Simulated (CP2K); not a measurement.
**SiH2F2 (SiF2H2): PM3**

Aim: the energy difference between two shapes of SiH2F2 (SiF2H2) at PM3, from 2 runs. 

Program for the calculation: CP2K 2026.2.

3 further runs of the same task are left out: 1 that didn't finish, 2 set aside as unsound or not needed.

## 1. The molecule

SiH2F2 has 5 atoms, charge 0, and is taken as a singlet. As SMILES, `[H][Si]([H])(F)F`. Geometry: relaxed at GFN2-xTB.

Bond lengths: Si1–F2 1.594 Å, Si1–F3 1.594 Å, Si1–H4 1.442 Å, Si1–H5 1.443 Å. Angles: F2–Si1–F3 103.0°, F2–Si1–H4 107.9°, F2–Si1–H5 107.9°, F3–Si1–H4 107.9°, F3–Si1–H5 108.0°, H4–Si1–H5 120.8°.

## 2. Energy and forces at PM3

calc.inp reads:

```
&GLOBAL
  PROJECT_NAME calc
  RUN_TYPE ENERGY_FORCE
  PRINT_LEVEL MEDIUM
&END GLOBAL

&FORCE_EVAL
  METHOD Quickstep
  &DFT
    &QS
      METHOD PM3
      EPS_DEFAULT 1.0E-10
      &SE
        &COULOMB
          CUTOFF [angstrom] 50
          RC_RANGE [angstrom] 0
        &END COULOMB
        &EXCHANGE
          CUTOFF [angstrom] 50
          RC_RANGE [angstrom] 0
        &END EXCHANGE
      &END SE
    &END QS
    &POISSON
      PERIODIC NONE
      POISSON_SOLVER ANALYTIC
    &END POISSON
    &SCF
      SCF_GUESS ATOMIC
      EPS_SCF 1.0E-06
      MAX_SCF 150
      ADDED_MOS 8
      &DIAGONALIZATION
        ALGORITHM STANDARD
      &END DIAGONALIZATION
      &MIXING
        METHOD DIRECT_P_MIXING
        ALPHA 0.4
      &END MIXING
    &END SCF
    &PRINT
      &MOMENTS
        PERIODIC F
        REFERENCE COM
        MAX_MOMENT 1
      &END MOMENTS
      &MO ON
        ENERGIES T
        OCCUPATION_NUMBERS T
        NDIGITS 6
        &EACH
          QS_SCF 0
        &END EACH
        ADD_LAST NUMERIC
      &END MO
      &HIRSHFELD OFF
      &END HIRSHFELD
    &END PRINT
  &END DFT
  &SUBSYS
    &CELL
      ABC 10.1 10.5 10
      PERIODIC NONE
    &END CELL
    &COORD
      Si    -0.091360     0.000560    -0.064290
      F      0.009240    -0.018840     1.526500
      F      1.436020     0.010630    -0.519740
      H     -0.680140     1.257800    -0.455540
      H     -0.673740    -1.250150    -0.486920
    &END COORD
    &TOPOLOGY
      &CENTER_COORDINATES
      &END CENTER_COORDINATES
    &END TOPOLOGY
  &END SUBSYS
  &PRINT
    &FORCES ON
    &END FORCES
  &END PRINT
&END FORCE_EVAL
```

Started as:

```console
$ OMP_NUM_THREADS=1 cp2k.psmp -i calc.inp -o calc.out
```

The program printed:

```text
CP2K| version string:                                       CP2K version 2026.2
[...]
 GLOBAL| Method name                                                        CP2K
[...]
 GLOBAL| Run type                                                   ENERGY_FORCE
[...]
 *** WARNING in qs_environment.F:2210 :: More added MOs requested than     ***
 *** available. The full set of unoccupied MOs will be used. Use           ***
 *** 'ADDED_MOS -1' to always use all available MOs and to get rid of this ***
[...]
                             - Atoms:                                          5
[...]
                             - Spherical basis functions:                     14
[...]
 Number of electrons:                                                         20
[...]
     1 P_Mix/Diag. 0.40E+00    0.0     0.66485495       -33.9413775612 -3.39E+01
[...]
    15 DIIS/Diag.  0.14E-06    0.0     0.00000020       -36.2824680632 -6.49E-12
  *** SCF run converged in    15 steps ***
  Core-core repulsion energy [eV]:                            769.28679566498090
  Core Hamiltonian energy [eV]:                             -1703.84452265548225
  Two-electron integral energy [eV]:                         -105.47687748190765
  Electronic energy [eV]:                                   -1756.58296139643630
  Total energy [eV]:                                         -987.29616573145506
  Atomic reference energy [eV]:                               979.82643737461615
  Heat of formation [kcal/mol]:                              -172.25604171199166
[...]
 SE_DIPOLE| Moment [Debye]          1.38699513      -0.00748120       0.97093606
 SE_DIPOLE| Derivative [a.u.]       0.00000000       0.00000000       0.00000000
 ENERGY| Total FORCE_EVAL ( QS ) energy [hartree]            -36.282468063217635
 FORCES| Atomic forces [hartree/bohr]
 FORCES|   Atom     x               y               z               |f|
 FORCES|      1  1.77295456E-02 -1.82070419E-04  1.25794278E-02   2.17396398E-02
 FORCES|      2  6.63805541E-04 -1.09475860E-04  7.82311440E-03   7.85198966E-03
 FORCES|      3  7.61764969E-03  2.43003705E-05 -2.16019969E-03   7.91805785E-03
 FORCES|      4 -1.30754456E-02  1.04651526E-02 -9.01618014E-03   1.90204679E-02
 FORCES|      5 -1.29355552E-02 -1.01979067E-02 -9.22616240E-03   1.88798295E-02
 FORCES| Sum    -5.55111512E-17  0.00000000E+00 -1.94289029E-16
 FORCES| Total atomic force                                       2.02063641E-16
[...]
```

Run time: 1 s. Hardware: 1 thread of Intel Xeon 6975P-C (Granite Rapids), shared host; peak memory 0.18 GiB.

## 3. The distorted shape at the same level

mol.inp reads:

```
&GLOBAL
 PROJECT_NAME mol
 RUN_TYPE ENERGY_FORCE
 PRINT_LEVEL MEDIUM
&END GLOBAL
&FORCE_EVAL
 METHOD QS
 &DFT
  ! Quickstep
  &QS
   METHOD PM3
   EPS_DEFAULT 1.0E-10
   &SE
    &COULOMB
     CUTOFF [angstrom] 50
     RC_RANGE [angstrom] 0
    &END COULOMB
    &EXCHANGE
     CUTOFF [angstrom] 50
     RC_RANGE [angstrom] 0
    &END EXCHANGE
   &END SE
  &END QS
  &POISSON
   PERIODIC NONE
   POISSON_SOLVER ANALYTIC
  &END POISSON
  &SCF
   SCF_GUESS ATOMIC
   EPS_SCF 1.0E-06
   MAX_SCF 150
   ADDED_MOS 8
   &DIAGONALIZATION
    ALGORITHM STANDARD
   &END DIAGONALIZATION
   &MIXING
    METHOD DIRECT_P_MIXING
    ALPHA 0.4
   &END MIXING
  &END SCF
  ! extra output
  &PRINT
   &MOMENTS
    PERIODIC F
    REFERENCE COM
    MAX_MOMENT 1
   &END MOMENTS
   &MO ON
    ENERGIES T
    OCCUPATION_NUMBERS T
    NDIGITS 6
    &EACH
     QS_SCF 0
    &END EACH
    ADD_LAST NUMERIC
   &END MO
   &HIRSHFELD OFF
   &END HIRSHFELD
  &END PRINT
 &END DFT
 &SUBSYS
  &CELL
   ABC 10.2 10.5 10.1
   PERIODIC NONE
  &END CELL
  &COORD
   Si    -0.168855    -0.023586    -0.049499
   F      0.038487    -0.118996     1.552016
   F      1.402553    -0.014756    -0.529174
   H     -0.765452     1.218838    -0.490613
   H     -0.670850    -1.242738    -0.481012
  &END COORD
  &TOPOLOGY
   &CENTER_COORDINATES
   &END CENTER_COORDINATES
  &END TOPOLOGY
 &END SUBSYS
 ! extra output
 &PRINT
  &FORCES ON
  &END FORCES
 &END PRINT
&END FORCE_EVAL
```

Started as:

```console
$ OMP_NUM_THREADS=1 cp2k.psmp mol.inp > mol.out
```

The program printed:

```text
CP2K| version string:                                       CP2K version 2026.2
[...]
 GLOBAL| Method name                                                        CP2K
[...]
 GLOBAL| Run type                                                   ENERGY_FORCE
[...]
 *** WARNING in qs_environment.F:2210 :: More added MOs requested than     ***
 *** available. The full set of unoccupied MOs will be used. Use           ***
 *** 'ADDED_MOS -1' to always use all available MOs and to get rid of this ***
[...]
                             - Atoms:                                          5
[...]
                             - Spherical basis functions:                     14
[...]
 Number of electrons:                                                         20
[...]
     1 P_Mix/Diag. 0.40E+00    0.0     0.66909842       -33.9644974712 -3.40E+01
[...]
    15 DIIS/Diag.  0.32E-06    0.0     0.00000052       -36.2781800833 -2.50E-11
  *** SCF run converged in    15 steps ***
  Core-core repulsion energy [eV]:                            765.93786898967539
  Core Hamiltonian energy [eV]:                             -1704.26481364226083
  Two-electron integral energy [eV]:                          -97.70507842158567
  Electronic energy [eV]:                                   -1753.11735285305349
  Total energy [eV]:                                         -987.17948386337832
  Atomic reference energy [eV]:                               979.82643737461615
  Heat of formation [kcal/mol]:                              -169.56529369890393
[...]
 SE_DIPOLE| Moment [Debye]          1.83560463      -0.21452693       0.90418714
 SE_DIPOLE| Derivative [a.u.]       0.00000000       0.00000000       0.00000000
 ENERGY| Total FORCE_EVAL ( QS ) energy [hartree]            -36.278180083279480
 FORCES| Atomic forces [hartree/bohr]
 FORCES|   Atom     x               y               z               |f|
 FORCES|      1  5.79360411E-02  2.69061771E-03  1.94421143E-02   6.11704185E-02
 FORCES|      2 -5.76502182E-03  5.54531254E-03 -9.60368304E-03   1.24986678E-02
 FORCES|      3 -2.09772206E-02  2.70281526E-03  5.38829340E-03   2.18261929E-02
 FORCES|      4 -1.15164125E-02  8.89980739E-03 -2.96897427E-03   1.48542632E-02
 FORCES|      5 -1.96773863E-02 -1.98385529E-02 -1.22577504E-02   3.05126229E-02
 FORCES| Sum     2.22044605E-16 -3.46944695E-17  3.60822483E-16
 FORCES| Total atomic force                                       4.25088670E-16
[...]
```

It took 0.99 s on 1 thread of Intel Xeon 6975P-C (Granite Rapids), shared host; peak memory 0.18 GiB.

## 4. Outcome

At PM3:

| quantity | value |
| --- | --- |
| first shape: total energy | -36.28247 Eh |
| first shape: dipole moment | 1.69 D |
| first shape: HOMO energy | -11.11 eV |
| first shape: LUMO energy | 0.59 eV |
| first shape: HOMO–LUMO gap | 11.70 eV |
| first shape: heat of formation at this unrelaxed shape | -172.3 kcal/mol |
| first shape: largest force on an atom | 1.118 eV/Å |
| distorted shape: total energy | -36.27818 Eh |
| distorted shape: dipole moment | 2.06 D |
| distorted shape: HOMO energy | -11.24 eV |
| distorted shape: LUMO energy | 0.49 eV |
| distorted shape: HOMO–LUMO gap | 11.73 eV |
| distorted shape: heat of formation at this unrelaxed shape | -169.6 kcal/mol |
| distorted shape: largest force on an atom | 3.146 eV/Å |
| energy change with the atoms displaced | 0.117 eV |

What this shows: With the atoms displaced the energy rises by 0.12 eV (11.3 kJ/mol). The first shape isn't relaxed at this level, so the change isn't measured from a minimum. The largest force (first shape) is 1.12 eV/Å: the shape isn't a stationary point for this species at this level.
